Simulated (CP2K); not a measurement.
# CH6N2 (methylhydrazine): PM6

Aim: the energy difference between two shapes of CH6N2 (methylhydrazine) at PM6, from 2 runs. 

The results are computed with CP2K 2026.2.

1 further run of the same task is left out (set aside as unsound or not needed).

## Step 1: The molecule

CH6N2: 9 atoms, total charge 0, spin state singlet. SMILES: `CNN`. The coordinates come from a PBE0-D4/def2-TZVP relaxation. This is one conformer, not always the lowest.

Bond lengths: C1–N2 1.445 Å, N2–N3 1.412 Å, C1–H4 1.102 Å, C1–H5 1.093 Å, C1–H6 1.091 Å, N2–H7 1.015 Å, N3–H8 1.017 Å, N3–H9 1.011 Å. Some angles: C1–N2–N3 110.6°, C1–N2–H7 109.7°, N3–N2–H7 111.5°, N2–C1–H4 114.0°, N2–C1–H5 108.8°, N2–C1–H6 109.0°, N2–N3–H8 112.5°, N2–N3–H9 108.7°, H4–C1–H5 108.3°, H4–C1–H6 107.9°.

## Step 2: Energy and gradient at PM6

Contents of calc.inp:

```
&GLOBAL
    PROJECT_NAME calc
    RUN_TYPE ENERGY_FORCE
    PRINT_LEVEL MEDIUM
&END GLOBAL

&FORCE_EVAL
    METHOD QS
    &DFT
        &QS
            METHOD PM6
            EPS_DEFAULT 1.0E-10
            &SE
                &COULOMB
                    CUTOFF [angstrom] 50
                    RC_RANGE [angstrom] 0
                &END COULOMB
                &EXCHANGE
                    CUTOFF [angstrom] 50
                    RC_RANGE [angstrom] 0
                &END EXCHANGE
            &END SE
        &END QS
        # no periodic images
        &POISSON
            PERIODIC NONE
            POISSON_SOLVER ANALYTIC
        &END POISSON
        # SCF settings
        &SCF
            SCF_GUESS ATOMIC
            EPS_SCF 1.0E-06
            MAX_SCF 150
            ADDED_MOS 8
            &DIAGONALIZATION
                ALGORITHM STANDARD
            &END DIAGONALIZATION
            &MIXING
                METHOD DIRECT_P_MIXING
                ALPHA 0.4
            &END MIXING
        &END SCF
        &PRINT
            &MOMENTS
                PERIODIC F
                REFERENCE COM
                MAX_MOMENT 1
            &END MOMENTS
            &MO ON
                ENERGIES T
                OCCUPATION_NUMBERS T
                NDIGITS 6
                &EACH
                    QS_SCF 0
                &END EACH
                ADD_LAST NUMERIC
            &END MO
            &HIRSHFELD OFF
            &END HIRSHFELD
        &END PRINT
    &END DFT
    &SUBSYS
        &CELL
            ABC 12.6 13.3 12.6
            PERIODIC NONE
        &END CELL
        &COORD
            C     -0.632300     0.772800    -0.416900
            N      0.617000     0.174400    -0.007000
            N      0.386900    -0.878100     0.905200
            H     -1.339400     0.063700    -0.877000
            H     -0.423200     1.566400    -1.138500
            H     -1.118900     1.213000     0.454700
            H      1.126500    -0.146800    -0.824300
            H      0.164900    -1.755100     0.439600
            H      1.218500    -1.010300     1.464200
        &END COORD
        &TOPOLOGY
            &CENTER_COORDINATES
            &END CENTER_COORDINATES
        &END TOPOLOGY
    &END SUBSYS
    &PRINT
        &FORCES ON
        &END FORCES
    &END PRINT
&END FORCE_EVAL
```

Launch:

```bash
$ OMP_NUM_THREADS=1 cp2k.psmp -i calc.inp -o calc.out
```

What it wrote:

```text
CP2K| version string:                                       CP2K version 2026.2
[...]
 GLOBAL| Method name                                                        CP2K
[...]
 GLOBAL| Run type                                                   ENERGY_FORCE
[...]
                             - Atoms:                                          9
[...]
                             - Spherical basis functions:                     18
[...]
 Number of electrons:                                                         20
[...]
     1 P_Mix/Diag. 0.40E+00    0.0     0.78157562       -14.8639995107 -1.49E+01
[...]
    15 DIIS/Diag.  0.16E-06    0.0     0.00000041       -20.6701828287 -1.66E-11
  *** SCF run converged in    15 steps ***
  Core-core repulsion energy [eV]:                           1173.82407948328932
  Core Hamiltonian energy [eV]:                              -902.09375666361143
  Two-electron integral energy [eV]:                        -1668.38920431064548
  Electronic energy [eV]:                                   -1736.28835881893428
  Total energy [eV]:                                         -562.46427933564473
  Atomic reference energy [eV]:                               563.35313324840138
  Heat of formation [kcal/mol]:                                20.49745979470724
[...]
 SE_DIPOLE| Moment [Debye]         -0.25061767       1.49673102       2.02623463
 SE_DIPOLE| Derivative [a.u.]       0.00000000       0.00000000       0.00000000
 ENERGY| Total FORCE_EVAL ( QS ) energy [hartree]            -20.670182828652301
 FORCES| Atomic forces [hartree/bohr]
 FORCES|   Atom     x               y               z               |f|
 FORCES|      1 -2.73149135E-02  6.67555438E-03 -1.32650203E-02   3.10906463E-02
 FORCES|      2  3.79910700E-02  4.19175175E-03  6.86007820E-03   3.88323686E-02
 FORCES|      3 -1.13724768E-02 -1.33888028E-02  1.07570799E-02   2.05987387E-02
 FORCES|      4 -4.77181548E-03  1.01327489E-03 -1.21854914E-03   5.02810213E-03
 FORCES|      5 -6.43963577E-04  5.98151715E-03 -3.28272672E-03   6.85343208E-03
 FORCES|      6 -6.27757904E-03  4.98317033E-03  6.01049637E-03   1.00182859E-02
 FORCES|      7  6.59721202E-03 -2.40276918E-03 -1.19211568E-02   1.38351179E-02
 FORCES|      8  6.30193514E-04 -6.51684675E-03  1.65574195E-03   6.75336337E-03
 FORCES|      9  5.16227295E-03 -5.36849806E-04  4.40405656E-03   6.80683362E-03
 FORCES| Sum    -2.49800181E-16 -8.32667268E-17  1.31838984E-16
 FORCES| Total atomic force                                       2.94474100E-16
[...]
```

Run time: 0.22 s. Hardware: 1 thread of Arm Neoverse V2, shared host.

## Step 3: The distorted shape, same level

Contents of job.inp:

```
&GLOBAL
 PROJECT_NAME job
 RUN_TYPE ENERGY_FORCE
 PRINT_LEVEL MEDIUM
&END GLOBAL

&FORCE_EVAL
 METHOD QS
 &DFT
  ! Quickstep
  &QS
   METHOD PM6
   EPS_DEFAULT 1.0E-10
   &SE
    &COULOMB
     CUTOFF [angstrom] 50
     RC_RANGE [angstrom] 0
    &END COULOMB
    &EXCHANGE
     CUTOFF [angstrom] 50
     RC_RANGE [angstrom] 0
    &END EXCHANGE
   &END SE
  &END QS
  ! no periodic images
  &POISSON
   PERIODIC NONE
   POISSON_SOLVER ANALYTIC
  &END POISSON
  ! SCF settings
  &SCF
   SCF_GUESS ATOMIC
   EPS_SCF 1.0E-06
   MAX_SCF 150
   ADDED_MOS 8
   &DIAGONALIZATION
    ALGORITHM STANDARD
   &END DIAGONALIZATION
   &MIXING
    METHOD DIRECT_P_MIXING
    ALPHA 0.4
   &END MIXING
  &END SCF
  ! extra output
  &PRINT
   &MOMENTS
    PERIODIC F
    REFERENCE COM
    MAX_MOMENT 1
   &END MOMENTS
   &MO ON
    ENERGIES T
    OCCUPATION_NUMBERS T
    NDIGITS 6
    &EACH
     QS_SCF 0
    &END EACH
    ADD_LAST NUMERIC
   &END MO
   &HIRSHFELD OFF
   &END HIRSHFELD
  &END PRINT
 &END DFT
 ! structure
 &SUBSYS
  ! vacuum box
  &CELL
   ABC 12.7 13.3 12.7
   PERIODIC NONE
  &END CELL
  &COORD
   C     -0.654070     0.762256    -0.408126
   N      0.623098     0.160443    -0.017286
   N      0.375670    -0.912711     0.975211
   H     -1.470459     0.118854    -0.990106
   H     -0.457118     1.571750    -1.195477
   H     -1.068017     1.252376     0.479355
   H      1.117493    -0.186854    -0.814762
   H      0.051795    -1.760660     0.455556
   H      1.242356    -1.104117     1.483924
  &END COORD
  &TOPOLOGY
   &CENTER_COORDINATES
   &END CENTER_COORDINATES
  &END TOPOLOGY
 &END SUBSYS
 &PRINT
  &FORCES ON
  &END FORCES
 &END PRINT
&END FORCE_EVAL
```

Launch:

```bash
$ OMP_NUM_THREADS=1 cp2k.psmp -i job.inp > job.out 2>&1
```

What it wrote:

```text
CP2K| version string:                                       CP2K version 2026.2
[...]
 GLOBAL| Method name                                                        CP2K
[...]
 GLOBAL| Run type                                                   ENERGY_FORCE
[...]
                             - Atoms:                                          9
[...]
                             - Spherical basis functions:                     18
[...]
 Number of electrons:                                                         20
[...]
     1 P_Mix/Diag. 0.40E+00    0.0     0.79686875       -15.0137868784 -1.50E+01
[...]
    15 DIIS/Diag.  0.15E-06    0.0     0.00000051       -20.6625024077 -1.18E-11
  *** SCF run converged in    15 steps ***
  Core-core repulsion energy [eV]:                           1147.93124343450972
  Core Hamiltonian energy [eV]:                              -898.80236895406017
  Two-electron integral energy [eV]:                        -1622.76831786489311
  Electronic energy [eV]:                                   -1710.18652788650661
  Total energy [eV]:                                         -562.25528445199700
  Atomic reference energy [eV]:                               563.35313324840138
  Heat of formation [kcal/mol]:                                25.31699668753706
[...]
 SE_DIPOLE| Moment [Debye]         -0.12370592       1.57298589       2.29271926
 SE_DIPOLE| Derivative [a.u.]       0.00000000       0.00000000       0.00000000
 ENERGY| Total FORCE_EVAL ( QS ) energy [hartree]            -20.662502407665606
 FORCES| Atomic forces [hartree/bohr]
 FORCES|   Atom     x               y               z               |f|
 FORCES|      1 -2.62188172E-02  5.82139916E-03 -4.16632938E-02   4.95695987E-02
 FORCES|      2  7.25637983E-04 -2.01289966E-02  3.84391154E-02   4.33966432E-02
 FORCES|      3 -7.44951083E-03  1.50530218E-02 -3.41708640E-02   3.80754071E-02
 FORCES|      4  2.86432552E-02  1.43849887E-02  2.73434947E-02   4.21311128E-02
 FORCES|      5 -5.82368492E-05 -1.07707363E-02  1.57296980E-02   1.90639857E-02
 FORCES|      6 -7.84801645E-03 -9.18667365E-04  6.65055582E-04   7.92954039E-03
 FORCES|      7  5.50120639E-03 -7.75142094E-03 -1.39230316E-02   1.68581911E-02
 FORCES|      8  8.30518897E-03  3.54355575E-03  1.32861399E-02   1.60640737E-02
 FORCES|      9 -1.60070716E-03  7.66855786E-04 -5.70631415E-03   5.97598129E-03
 FORCES| Sum    -2.49800181E-16  4.57966998E-16 -1.11022302E-16
 FORCES| Total atomic force                                       5.33347778E-16
[...]
```

It took 0.22 s on 1 thread of Arm Neoverse V2, shared host.

## Step 4: Summary of results

At PM6:

| quantity | value |
| --- | --- |
| first shape: total energy | -20.67018 Eh |
| first shape: dipole moment | 2.53 D |
| first shape: HOMO energy | -9.26 eV |
| first shape: LUMO energy | 2.64 eV |
| first shape: HOMO–LUMO gap | 11.90 eV |
| first shape: heat of formation at this unrelaxed shape | 20.5 kcal/mol |
| first shape: largest force on an atom | 1.997 eV/Å |
| distorted shape: total energy | -20.66250 Eh |
| distorted shape: dipole moment | 2.78 D |
| distorted shape: HOMO energy | -9.30 eV |
| distorted shape: LUMO energy | 2.43 eV |
| distorted shape: HOMO–LUMO gap | 11.73 eV |
| distorted shape: heat of formation at this unrelaxed shape | 25.3 kcal/mol |
| distorted shape: largest force on an atom | 2.549 eV/Å |
| energy change with the atoms displaced | 0.209 eV |

With the atoms displaced the energy rises by 0.21 eV (20.2 kJ/mol). The first shape isn't relaxed at this level, so the change isn't measured from a minimum. The largest force (first shape) is 2.00 eV/Å: the shape isn't a stationary point for this species at this level.
